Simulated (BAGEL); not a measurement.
**C3H6Cl (SMILES [CH2]CCCl): UHF/6-31G(d) (density fitting with qzvpp-jkfit, spherical functions)**

What is the vertical ionisation energy of C3H6Cl at UHF/6-31G* (density fitting with qzvpp-jkfit, spherical functions)? 

The results are computed with BAGEL 1.2.2.

1 further run of the same task is left out (set aside as unsound or not needed).

## Step 1: Starting point

C3H6Cl: 10 atoms, total charge 0, spin state doublet. As SMILES, `[CH2]CCCl`. The coordinates come from a GFN2-xTB relaxation. This is one conformer, not always the lowest.

Bond lengths: C1–C2 1.471 Å, C2–C3 1.541 Å, C3–Cl4 1.785 Å, C1–H5 1.072 Å, C1–H6 1.071 Å, C2–H7 1.092 Å, C2–H8 1.092 Å, C3–H9 1.089 Å, C3–H10 1.089 Å. Some angles: C1–C2–C3 110.2°, C2–C3–Cl4 110.8°, C1–C2–H7 110.8°, C1–C2–H8 110.8°, C3–C2–H7 107.9°, C3–C2–H8 108.0°, C2–C1–H5 120.4°, C2–C1–H6 120.5°, C2–C3–H9 110.9°, C2–C3–H10 110.9°.

## Step 2: The energy at UHF/6-31G(d) (density fitting with qzvpp-jkfit, spherical functions)

calc.json reads:

```json
{ "bagel" : [

{
  "title" : "molecule",
  "basis" : "6-31gs.json",
  "df_basis" : "qzvpp-jkfit",
  "angstrom" : "true",
  "geometry" : [
    { "atom" : "C", "xyz" : [   -1.309240,    0.628200,   -0.095870 ] },
    { "atom" : "C", "xyz" : [   -0.352980,   -0.489010,   -0.143220 ] },
    { "atom" : "C", "xyz" : [    1.068990,    0.015130,    0.172250 ] },
    { "atom" : "Cl", "xyz" : [    2.243700,   -1.327310,    0.121800 ] },
    { "atom" : "H", "xyz" : [   -1.461500,    1.249820,   -0.955980 ] },
    { "atom" : "H", "xyz" : [   -1.751170,    0.926030,    0.833530 ] },
    { "atom" : "H", "xyz" : [   -0.335680,   -0.943960,   -1.136270 ] },
    { "atom" : "H", "xyz" : [   -0.611050,   -1.253030,    0.593710 ] },
    { "atom" : "H", "xyz" : [    1.392940,    0.751020,   -0.562820 ] },
    { "atom" : "H", "xyz" : [    1.115990,    0.443110,    1.172870 ] }
  ]
},
{
  "title" : "uhf",
  "nopen" : 1
},
{
  "title" : "print",
  "file" : "orbitals.molden",
  "orbitals" : "true"
}

]}
```

The basis set 6-31G* is read from a file made from the Basis Set Exchange's data (not shown).

Run with:

```console
$ BAGEL_NUM_THREADS=1 BAGEL calc.json > calc.out
```

The log of the run:

```text
* using 1 threads per process

  ===============================================================
  ===============================================================

  *** Geometry ***

  { "atom" : "C", "xyz" : [     -2.474105,      1.187126,     -0.181168 ] },
  { "atom" : "C", "xyz" : [     -0.667036,     -0.924095,     -0.270647 ] },
  { "atom" : "C", "xyz" : [      2.020098,      0.028592,      0.325505 ] },
  { "atom" : "Cl", "xyz" : [      4.239979,     -2.508252,      0.230169 ] },
  { "atom" : "H", "xyz" : [     -2.761835,      2.361818,     -1.806540 ] },
  { "atom" : "H", "xyz" : [     -3.309232,      1.749943,      1.575143 ] },
  { "atom" : "H", "xyz" : [     -0.634343,     -1.783826,     -2.147239 ] },
  { "atom" : "H", "xyz" : [     -1.154717,     -2.367884,      1.121949 ] },
  { "atom" : "H", "xyz" : [      2.632275,      1.419222,     -1.063576 ] },
  { "atom" : "H", "xyz" : [      2.108915,      0.837357,      2.216403 ] },

  Number of auxiliary basis functions:      461

  Since a DF basis is specified, we compute 2- and 3-index integrals:
    o Being stored without compression. Storage requirement is 0.019 GB

  Number of basis functions:       72
  Number of electrons      :       41

    * METHOD: MOLECULE                             0.58

  *** Open-shell HF ***

  === Nuclear Repulsion ===
   150.7953018641

      * DIIS with orbital gradients will be used.

  === UHF iteration (6-31gs.json) ===
      0       -576.43953932          0.02476346           0.21
      1       -576.52048678          0.00711382           0.17
      2       -576.52928853          0.00274191           0.23
      3       -576.53069427          0.00097183           0.23
      4       -576.53111956          0.00021082           0.18
      5       -576.53118221          0.00008712           0.19
      6       -576.53120178          0.00002092           0.21
      7       -576.53120641          0.00000839           0.19
      8       -576.53120785          0.00000427           0.16
      9       -576.53120850          0.00000133           0.20
     10       -576.53120858          0.00000052           0.22
     11       -576.53120859          0.00000020           0.21
     12       -576.53120859          0.00000011           0.18
     13       -576.53120859          0.00000006           0.19
     14       -576.53120859          0.00000003           0.24
     15       -576.53120859          0.00000001           0.21
     16       -576.53120859          0.00000001           0.21
    * SCF iteration converged.

    * S^2 (UHF) is 0.7626

    * Permanent dipole moment:
           (    0.658120,    -0.666717,    -0.013667) a.u.

    * METHOD: UHF                                  3.77

    * METHOD: PRINT                                0.01

  ===============================================================
```

It took 5.1 s on 1 thread of Intel Xeon at 2.50GHz (Skylake/Cascade Lake), shared host.

## Step 3: The singlet cation, same level

calc.json reads:

```json
{ "bagel" : [

{
  "title" : "molecule",
  "basis" : "6-31gs.json",
  "df_basis" : "qzvpp-jkfit",
  "angstrom" : "true",
  "geometry" : [
    { "atom" : "C", "xyz" : [      -1.309240,       0.628200,      -0.095870 ] },
    { "atom" : "C", "xyz" : [      -0.352980,      -0.489010,      -0.143220 ] },
    { "atom" : "C", "xyz" : [       1.068990,       0.015130,       0.172250 ] },
    { "atom" : "Cl", "xyz" : [       2.243700,      -1.327310,       0.121800 ] },
    { "atom" : "H", "xyz" : [      -1.461500,       1.249820,      -0.955980 ] },
    { "atom" : "H", "xyz" : [      -1.751170,       0.926030,       0.833530 ] },
    { "atom" : "H", "xyz" : [      -0.335680,      -0.943960,      -1.136270 ] },
    { "atom" : "H", "xyz" : [      -0.611050,      -1.253030,       0.593710 ] },
    { "atom" : "H", "xyz" : [       1.392940,       0.751020,      -0.562820 ] },
    { "atom" : "H", "xyz" : [       1.115990,       0.443110,       1.172870 ] }
  ]
},

{
  "title" : "hf",
  "charge" : 1
},

{
  "title" : "print",
  "file" : "orbitals.molden",
  "orbitals" : "true"
}

]}
```

The basis set 6-31G* is read from a file made from the Basis Set Exchange's data (not shown).

Run with:

```console
$ BAGEL_NUM_THREADS=1 BAGEL calc.json > calc.out
```

The log of the run:

```text
* using 1 threads per process

  ===============================================================
  ===============================================================

  *** Geometry ***

  { "atom" : "C", "xyz" : [     -2.474105,      1.187126,     -0.181168 ] },
  { "atom" : "C", "xyz" : [     -0.667036,     -0.924095,     -0.270647 ] },
  { "atom" : "C", "xyz" : [      2.020098,      0.028592,      0.325505 ] },
  { "atom" : "Cl", "xyz" : [      4.239979,     -2.508252,      0.230169 ] },
  { "atom" : "H", "xyz" : [     -2.761835,      2.361818,     -1.806540 ] },
  { "atom" : "H", "xyz" : [     -3.309232,      1.749943,      1.575143 ] },
  { "atom" : "H", "xyz" : [     -0.634343,     -1.783826,     -2.147239 ] },
  { "atom" : "H", "xyz" : [     -1.154717,     -2.367884,      1.121949 ] },
  { "atom" : "H", "xyz" : [      2.632275,      1.419222,     -1.063576 ] },
  { "atom" : "H", "xyz" : [      2.108915,      0.837357,      2.216403 ] },

  Number of auxiliary basis functions:      461

  Since a DF basis is specified, we compute 2- and 3-index integrals:
    o Being stored without compression. Storage requirement is 0.019 GB

  Number of basis functions:       72
  Number of electrons      :       41

    * METHOD: MOLECULE                             0.58

  *** RHF ***

  === Nuclear Repulsion ===
   150.7953018641

      * DIIS with orbital gradients will be used.

  === RHF iteration (6-31gs.json) ===
      0       -576.13424463          0.01300735           0.09
      1       -576.21808366          0.00426856           0.08
      2       -576.22680840          0.00147337           0.08
      3       -576.22820816          0.00037222           0.12
      4       -576.22833596          0.00016682           0.09
      5       -576.22836550          0.00004865           0.09
      6       -576.22836814          0.00001256           0.09
      7       -576.22836832          0.00000441           0.10
      8       -576.22836835          0.00000138           0.11
      9       -576.22836835          0.00000055           0.09
     10       -576.22836835          0.00000022           0.09
     11       -576.22836835          0.00000010           0.08
     12       -576.22836835          0.00000003           0.08
     13       -576.22836835          0.00000001           0.08
     14       -576.22836835          0.00000001           0.10
    * SCF iteration converged.

    * Permanent dipole moment:
           (    3.442596,    -2.062243,     0.181741) a.u.

    * METHOD: HF                                   1.65

    * METHOD: PRINT                                0.01

  ===============================================================
```

It took 2.8 s on 1 thread of Intel Xeon at 2.50GHz (Skylake/Cascade Lake), shared host.

## Step 4: Results

At UHF/6-31G* (density fitting with qzvpp-jkfit, spherical functions):

| quantity | value |
| --- | --- |
| doublet C3H6Cl: total energy | -576.53121 Eh |
| doublet C3H6Cl: dipole moment | 2.38 D |
| doublet C3H6Cl: ⟨S²⟩ | 0.763 |
| singlet cation: total energy | -576.22837 Eh |
| singlet cation: HOMO energy | -16.27 eV |
| singlet cation: LUMO energy | -6.52 eV |
| singlet cation: HOMO–LUMO gap | 9.75 eV |
| vertical ionisation energy (to the singlet cation) | 8.241 eV |

**Reading.** The vertical ionisation energy comes to 8.24 eV (190 kcal/mol). Only the singlet of the ionised species was computed; a triplet could lie lower.
